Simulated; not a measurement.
Diatomic F2, closed-shell singlet (the spin of the measured ground state).

```json
[
 {"level": "SVWN5/def2-TZVPP", "bond energy D_e (kcal/mol)": "78.04", "minus measured": "39.77"},
 {"level": "PBE/def2-TZVPP", "bond energy D_e (kcal/mol)": "53.18", "minus measured": "14.91"},
 {"level": "r2SCAN/def2-TZVPP", "bond energy D_e (kcal/mol)": "39.02", "minus measured": "0.76"},
 {"level": "B97M-V/def2-TZVPP", "bond energy D_e (kcal/mol)": "38.87", "minus measured": "0.60"},
 {"level": "B3LYP/def2-TZVPP", "bond energy D_e (kcal/mol)": "37.18", "minus measured": "-1.09"},
 {"level": "PBE0/def2-TZVPP", "bond energy D_e (kcal/mol)": "35.25", "minus measured": "-3.01"},
 {"level": "BHLYP/def2-TZVPP", "bond energy D_e (kcal/mol)": "16.09", "minus measured": "-22.18"},
 {"level": "CAM-B3LYP/def2-TZVPP", "bond energy D_e (kcal/mol)": "37.42", "minus measured": "-0.84"},
 {"level": "wB97X-V/def2-TZVPP", "bond energy D_e (kcal/mol)": "37.96", "minus measured": "-0.30"},
 {"level": "wB97M-V/def2-TZVPP", "bond energy D_e (kcal/mol)": "37.89", "minus measured": "-0.38"},
 {"level": "B2PLYP/def2-TZVPP", "bond energy D_e (kcal/mol)": "35.54", "minus measured": "-2.73"},
 {"level": "CCSD/aug-cc-pVTZ", "bond energy D_e (kcal/mol)": "29.46", "minus measured": "-8.81"},
 {"level": "CCSD/def2-TZVPP", "bond energy D_e (kcal/mol)": "28.09", "minus measured": "-10.18"},
 {"level": "CCSD/aug-cc-pVQZ", "bond energy D_e (kcal/mol)": "30.39", "minus measured": "-7.88"},
 {"level": "CCSD/def2-QZVPP", "bond energy D_e (kcal/mol)": "29.36", "minus measured": "-8.91"},
 {"level": "CCSD/aug-cc-pV5Z", "bond energy D_e (kcal/mol)": "30.68", "minus measured": "-7.59"},
 {"level": "CCSD(T)/aug-cc-pVTZ", "bond energy D_e (kcal/mol)": "36.39", "minus measured": "-1.88"},
 {"level": "CCSD(T)/def2-TZVPP", "bond energy D_e (kcal/mol)": "34.71", "minus measured": "-3.55"},
 {"level": "CCSD(T)/aug-cc-pVQZ", "bond energy D_e (kcal/mol)": "37.60", "minus measured": "-0.66"},
 {"level": "CCSD(T)/def2-QZVPP", "bond energy D_e (kcal/mol)": "36.44", "minus measured": "-1.83"},
 {"level": "CCSD(T)/aug-cc-pV5Z", "bond energy D_e (kcal/mol)": "37.99", "minus measured": "-0.27"},
 {"level": "CCSD(T)/CBS(def2-TZVPP, def2-QZVPP)", "bond energy D_e (kcal/mol)": "37.87", "minus measured": "-0.40"},
 {"level": "CCSD(T)/CBS(aug-cc-pVQZ, aug-cc-pV5Z)", "bond energy D_e (kcal/mol)": "38.40", "minus measured": "0.14"}
]
```

Measured: 38.27 kcal/mol (measured D0 [from 0 K enthalpies of formation in NIST CCCBDB] plus the zero-point energy at CCSD(T)/CBS(aug-cc-pVQZ, aug-cc-pV5Z); spin–orbit terms not removed).

The rows run from 16.09 (BHLYP/def2-TZVPP) to 78.04 kcal/mol (SVWN5/def2-TZVPP). From aug-cc-pVTZ to aug-cc-pV5Z CCSD(T) changes by 1.60. The 11 functionals in def2-TZVPP without D3 or D4 span 61.95, from BHLYP to SVWN5.

D_e counts from the fitted minimum to each atom's lowest state at the same level, without counterpoise. The singlet is restricted.

Cores are frozen in the correlated methods. CBS: X⁻³ extrapolation of the correlation energy, Hartree–Fock from the larger set.

Doubts at one or more of the structures used: a restricted determinant that unrestricted orbitals would lower (CCSD/aug-cc-pVTZ, CCSD/def2-TZVPP, CCSD/aug-cc-pVQZ, CCSD/def2-QZVPP, CCSD/aug-cc-pV5Z, CCSD(T)/aug-cc-pVTZ, CCSD(T)/def2-TZVPP, CCSD(T)/aug-cc-pVQZ, CCSD(T)/def2-QZVPP, CCSD(T)/aug-cc-pV5Z, CCSD(T)/CBS(def2-TZVPP, def2-QZVPP), CCSD(T)/CBS(aug-cc-pVQZ, aug-cc-pV5Z)).

Run with Gaussian orbitals. Values without a source in brackets are computed.
